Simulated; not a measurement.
Input file:

```yaml
crystal:
  periodic: [false, false, false]
  atoms:
    - {symbol: C, position_ang: [0.000000, 0.026909, 2.267742]}
    - {symbol: Ga, position_ang: [0.000000, 0.002486, 0.350779]}
    - {symbol: Si, position_ang: [0.000000, -0.069925, -1.783994]}
    - {symbol: H, position_ang: [0.000000, 1.455776, -1.577631]}
basis:
  gaussian: {orbitals: cc-pVDZ}
magnetization: {spin_polarized: true, initial_magnetization: 2}
correlation: {method: ccsd, electrons: outside_noble_gas}
scf: {lower_state_search: light}
```

```sh
$ dft run in.yaml --threads 1 --pin off --events-out ev --progress --plain --max-ram 2393MiB
```

The program prints:

```
685 factors; integrals over basis functions are off by at most 1.2e-3 eV
mean field evaluation 1: about -61232.3755 eV, gradient 1.1e1 eV
mean field evaluation 2: about -61232.3816 eV, gradient 1.1e1 eV
mean field evaluation 4: about -61234.6514 eV, gradient 4.4e0 eV
mean field evaluation 8: about -61236.5372 eV, gradient 6.1e-1 eV
mean field evaluation 16: about -61236.5570 eV, gradient 1.9e-6 eV
mean field evaluation 32: about -61236.1370 eV, gradient 3.0e0 eV
mean field evaluation 64: about -61234.8901 eV, gradient 1.3e0 eV
mean field evaluation 96: about -61235.1583 eV, gradient 3.7e0 eV
mean field evaluation 128: about -61235.5203 eV, gradient 3.0e-1 eV
mean field evaluation 160: about -61235.4686 eV, gradient 1.7e-1 eV
mean field evaluation 192: about -61235.1731 eV, gradient 7.5e-1 eV
mean field evaluation 224: about -61234.4789 eV, gradient 1.2e0 eV
mean field evaluation 256: about -61235.0759 eV, gradient 2.9e-1 eV
mean field evaluation 288: about -61234.2690 eV, gradient 1.3e0 eV
mean field evaluation 320: about -61234.7005 eV, gradient 3.9e-1 eV
mean field evaluation 352: about -61234.7392 eV, gradient 1.4e-1 eV
mean field -61236.55703566 eV, -2250.4019634312 hartree, gradient 1.9e-6 eV, S^2 2.970424; 10 other end points of the search recorded, 0 dependent functions left out
determinant -61236.55703566 eV, -2250.4019634312 hartree, with singles and doubles -61242.82381678 eV, -2250.6322633895 hartree
determinant -61235.59473825 eV, -2250.3665996538 hartree, with singles and doubles -61242.10144980 eV, -2250.6057168927 hartree
determinant -61235.43620329 eV, -2250.3607736013 hartree, with singles and doubles -61241.79745158 eV, -2250.5945451644 hartree
determinant -61235.21203085 eV, -2250.3525354163 hartree, with singles and doubles -61241.68954325 eV, -2250.5905796064 hartree
determinant -61235.09147917 eV, -2250.3481052237 hartree, with singles and doubles -61242.03327545 eV, -2250.6032115316 hartree
determinant -61234.80733635 eV, -2250.3376631676 hartree, with singles and doubles -61241.05766037 eV, -2250.5673583389 hartree
20 core orbitals not correlated: weight in the atoms' cores, before any rotation towards them, 0.988 or more for the frozen orbitals, at most 0.009 for the correlated occupied ones
reference -61236.55703566 eV, -2250.4019634312 hartree; 7, 5 occupied and 37, 39 virtual orbitals, 685 factors
second order -5.05558188 eV of doubles, -0.00000000 eV of singles
cycle   1  -6.26820531 eV  change   -1.4e-3 eV  update   5.1e-3
cycle   2  -6.27168107 eV  change   -3.5e-3 eV  update   4.2e-3
cycle   3  -6.27403538 eV  change   -2.4e-3 eV  update   2.8e-3
cycle   4  -6.27630914 eV  change   -2.3e-3 eV  update   1.7e-3
cycle   5  -6.27842477 eV  change   -2.1e-3 eV  update   9.3e-4
cycle   6  -6.28007126 eV  change   -1.6e-3 eV  update   6.6e-4
cycle   7  -6.27948685 eV  change    5.8e-4 eV  update   4.1e-4
cycle   8  -6.27902538 eV  change    4.6e-4 eV  update   2.0e-4
cycle   9  -6.27901413 eV  change    1.1e-5 eV  update   9.3e-5
cycle  10  -6.27904225 eV  change   -2.8e-5 eV  update   3.6e-5
cycle  11  -6.27904360 eV  change   -1.4e-6 eV  update   2.1e-5
cycle  12  -6.27904065 eV  change    3.0e-6 eV  update   1.3e-5
Total energy: -61242.83607630 eV, -2250.6327139189 hartree
```

Ran on 1 thread of Arm Neoverse V2, shared host: 28 s wall, 0.16 GiB peak host memory.
